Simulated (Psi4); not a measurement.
# C3H4F2 (SMILES C/C(F)=C\F) at B3LYP/6-31G(d) (spherical functions)

Aim: the energy change on altering one bond length of C3H4F2 at B3LYP/6-31G* (spherical functions), from 2 runs. The job is set up through a QCSchema input.

Program for the calculation: Psi4 1.11.

1 further run of the same task is left out (set aside as unsound or not needed).

## 1. Starting point

C3H4F2: 9 atoms, total charge 0, spin state singlet. As SMILES, `C/C(F)=C\F`. The coordinates come from a PBE0-D4/def2-TZVP relaxation.

Bond lengths: C1–C2 1.476 Å, C2–F3 1.346 Å, C2–C4 1.323 Å, C4–F5 1.339 Å, C1–H6 1.089 Å, C1–H7 1.093 Å, C1–H8 1.093 Å, C4–H9 1.082 Å. Some angles: C1–C2–F3 114.4°, C1–C2–C4 128.4°, F3–C2–C4 117.1°, C2–C4–F5 120.9°, C2–C1–H6 110.3°, C2–C1–H7 110.4°, C2–C1–H8 110.3°, C2–C4–H9 124.5°, F5–C4–H9 114.6°, H6–C1–H7 109.0°.

## 2. Energy and gradient at B3LYP/6-31G(d) (spherical functions)

File job.json:

```json
{
  "schema_name": "qcschema_input",
  "schema_version": 1,
  "molecule": {
    "schema_name": "qcschema_molecule",
    "schema_version": 2,
    "symbols": ["C", "C", "F", "C", "F", "H", "H", "H", "H"],
    "geometry": [-0.1579811, -1.71133598, -1.33622534, 0.87607703, 0.36622892, 0.20957063, 3.40887696, 0.57939003, 0.1269896, -0.36055974, 2.0065112, 1.63404618, -2.88353309, 1.92411914, 1.81942831, -2.20890087, -1.76519317, -1.17786629, 0.61283818, -3.5237723, -0.7120488, 0.35715824, -1.45527809, -3.32081572, 0.52326516, 3.49202491, 2.7247961],
    "molecular_charge": 0,
    "molecular_multiplicity": 1,
    "fix_symmetry": "c1",
    "fix_com": true,
    "fix_orientation": true
  },
  "driver": "gradient",
  "model": {
    "method": "b3lyp",
    "basis": "6-31G*"
  },
  "keywords": {
    "puream": true,
    "e_convergence": 1e-09,
    "d_convergence": 1e-08,
    "scf_type": "pk",
    "dft_radial_points": 99,
    "dft_spherical_points": 590,
    "scf_properties": ["MULLIKEN_CHARGES", "WIBERG_LOWDIN_INDICES", "DIPOLE"]
  }
}
```

Run with:

```console
$ psi4 --qcschema job.json -n 1 --memory 2200MB
```

stdout, shortened:

```text
[...]
  Running in c1 symmetry.
[...]
  Nuclear repulsion =  172.975178916592711
[...]
  Multiplicity = 1
[...]
  Nalpha       = 20
  Nbeta        = 20
[...]
    Number of basis functions: 78
[...]
   @RKS iter   1:  -316.18587022005056   -2.84050e-01   7.59967e-03 DIIS/ADIIS
[...]
   @RKS iter  11:  -316.36319255001365   -6.08793e-11   8.79781e-09 DIIS
[...]
    Orbital Energies [Eh]
    ---------------------
    Doubly Occupied:
       1A    -24.700439     2A    -24.698177     3A    -10.264280
       4A    -10.253311     5A    -10.188834     6A     -1.220891
       7A     -1.216014     8A     -0.796058     9A     -0.714277
      10A     -0.590266    11A     -0.539267    12A     -0.519866
      13A     -0.478332    14A     -0.457397    15A     -0.442389
      16A     -0.411764    17A     -0.409018    18A     -0.394417
      19A     -0.356876    20A     -0.238126
[...]
  @RKS Final Energy:  -316.36319255001365
   => Energetics <=
    Nuclear Repulsion Energy =            172.9751789165927107
    One-Electron Energy =                -778.4059014696659915
    Two-Electron Energy =                 320.3966868431252237
    DFT Exchange-Correlation Energy =     -31.3291568400655436
    Empirical Dispersion Energy =           0.0000000000000000
    VV10 Nonlocal Energy =                  0.0000000000000000
    Total Energy =                       -316.3631925500136504
[...]
 Multipole Moments:
 ------------------------------------------------------------------------------------
     Multipole            Electronic (a.u.)      Nuclear  (a.u.)        Total (a.u.)
 ------------------------------------------------------------------------------------
 L = 1.  Multiply by 2.5417464519 to convert [e a0] to [Debye]
 Dipole X            :         -6.1846989            6.1576727           -0.0270263
 Dipole Y            :        -23.4309806           23.2477887           -0.1831919
 Dipole Z            :        -18.2188484           18.0761753           -0.1426731
 Magnitude           :                                                    0.2337634
[...]
  Mulliken Charges: (a.u.)
   Center  Symbol    Alpha    Beta     Spin     Total
       1     C     3.26712  3.26712  0.00000 -0.53424
       2     C     2.80813  2.80813  0.00000  0.38375
       3     F     4.65636  4.65636  0.00000 -0.31271
       4     C     2.96113  2.96113  0.00000  0.07773
       5     F     4.64673  4.64673  0.00000 -0.29346
       6     H     0.41007  0.41007  0.00000  0.17985
       7     H     0.41213  0.41213  0.00000  0.17574
       8     H     0.41215  0.41215  0.00000  0.17570
       9     H     0.42618  0.42618  0.00000  0.14764
   Total alpha = 20.00000, Total beta = 20.00000, Total charge = -0.00000
[...]
  -Total Gradient:
     Atom            X                  Y                   Z
    ------   -----------------  -----------------  -----------------
       1        0.002612396719     0.002659308005     0.001924621769
       2       -0.000664389322     0.000298981491     0.000309070491
       3       -0.010564237686    -0.000513821516     0.000636925721
       4       -0.002456574269    -0.004697174603    -0.003476696962
       5        0.010746862076    -0.000158175136    -0.001193105693
       6        0.002296729875     0.000482815293     0.000152724100
       7       -0.000639018892     0.002584447065    -0.000008314888
       8       -0.000363952474     0.000536837912     0.002508634948
       9       -0.000958068210    -0.001183822595    -0.000847377160
[...]
```

Run time: 13 s. Hardware: 1 thread of Intel Xeon 6975P-C (Granite Rapids), shared host; peak memory 1.3 GiB.

## 3. The distorted shape

File input.json:

```json
{
 "schema_name": "qcschema_input",
 "schema_version": 1,
 "molecule": {
  "schema_name": "qcschema_molecule",
  "schema_version": 2,
  "symbols": ["C", "C", "F", "C", "F", "H", "H", "H", "H"],
  "geometry": [0.02755788, -1.95743501, -1.54994581, 1.06161601, 0.12012989, -0.00414984, 3.59441594, 0.333291, -0.08673087, -0.36055974, 2.0065112, 1.63404618, -2.88353309, 1.92411914, 1.81942831, -2.02336189, -2.01129221, -1.39158676, 0.79837716, -3.76987134, -0.92576927, 0.54269722, -1.70137712, -3.53453618, 0.52326516, 3.49202491, 2.7247961],
  "molecular_charge": 0,
  "molecular_multiplicity": 1,
  "fix_symmetry": "c1",
  "fix_com": true,
  "fix_orientation": true
 },
 "driver": "gradient",
 "model": {
  "method": "b3lyp",
  "basis": "6-31G*"
 },
 "keywords": {
  "puream": true,
  "e_convergence": 1e-09,
  "d_convergence": 1e-08,
  "scf_type": "pk",
  "dft_radial_points": 99,
  "dft_spherical_points": 590
 }
}
```

Run with:

```console
$ psi4 --qcschema input.json -n 1 --memory 2200MB
```

stdout, shortened:

```text
[...]
  Running in c1 symmetry.
[...]
  Nuclear repulsion =  167.020993132444971
[...]
  Multiplicity = 1
[...]
  Nalpha       = 20
  Nbeta        = 20
[...]
    Number of basis functions: 78
[...]
   @RKS iter   1:  -316.17366605993857   -4.94317e-01   7.31088e-03 DIIS/ADIIS
[...]
   @RKS iter  12:  -316.33415409598666   -1.36424e-12   2.04672e-09 DIIS
[...]
  @RKS Final Energy:  -316.33415409598666
   => Energetics <=
    Nuclear Repulsion Energy =            167.0209931324449713
    One-Electron Energy =                -766.4858489283892595
    Two-Electron Energy =                 314.3637337388755100
    DFT Exchange-Correlation Energy =     -31.2330320389179583
    Empirical Dispersion Energy =           0.0000000000000000
    VV10 Nonlocal Energy =                  0.0000000000000000
    Total Energy =                       -316.3341540959866620
[...]
 Multipole Moments:
 ------------------------------------------------------------------------------------
     Multipole            Electronic (a.u.)      Nuclear  (a.u.)        Total (a.u.)
 ------------------------------------------------------------------------------------
 L = 1.  Multiply by 2.5417464519 to convert [e a0] to [Debye]
 Dipole X            :        -10.6266930           10.6106082           -0.0160848
 Dipole Y            :        -17.5541315           17.3414120           -0.2127195
 Dipole Z            :        -13.1140779           12.9468840           -0.1671938
 Magnitude           :                                                    0.2710389
[...]
  -Total Gradient:
     Atom            X                  Y                   Z
    ------   -----------------  -----------------  -----------------
       1        0.004308943073    -0.001604290181    -0.001627506760
       2        0.062251330713    -0.088125989754    -0.076105408019
       3       -0.000111784592    -0.003339837657    -0.002645316097
       4       -0.065580642459     0.085166864908     0.074101915537
       5        0.001367955798     0.003422434839     0.002581008417
       6        0.002727548730     0.000242312911    -0.000081148875
       7       -0.000882448672     0.003119622992    -0.000176044352
       8       -0.000533758144     0.000474630307     0.003091422941
       9       -0.003573379557     0.000629827509     0.000852233593
[...]
```

It took 13 s on 1 thread of Intel Xeon 6975P-C (Granite Rapids), shared host; peak memory 1.2 GiB.

## 4. Results

Level: B3LYP/6-31G* (spherical functions).

| quantity | value |
| --- | --- |
| first shape: total energy | -316.36319 Eh |
| first shape: dipole moment | 0.59 D |
| first shape: HOMO energy | -6.48 eV |
| first shape: LUMO energy | 0.88 eV |
| first shape: HOMO–LUMO gap | 7.36 eV |
| first shape: largest force on an atom | 0.556 eV/Å |
| distorted shape: total energy | -316.33415 Eh |
| distorted shape: dipole moment | 0.69 D |
| distorted shape: HOMO energy | -5.82 eV |
| distorted shape: LUMO energy | -0.15 eV |
| distorted shape: HOMO–LUMO gap | 5.68 eV |
| distorted shape: largest force on an atom | 6.790 eV/Å |
| energy change with the C2–C4 bond stretched from 1.323 to 1.521 Å | 0.790 eV |

What this shows: With the C2–C4 bond stretched from 1.323 to 1.521 Å the energy rises by 0.79 eV (76.2 kJ/mol). The first shape isn't relaxed at this level, so the change isn't measured from a minimum. The largest force (first shape) is 0.56 eV/Å: the shape isn't a stationary point for this species at this level.
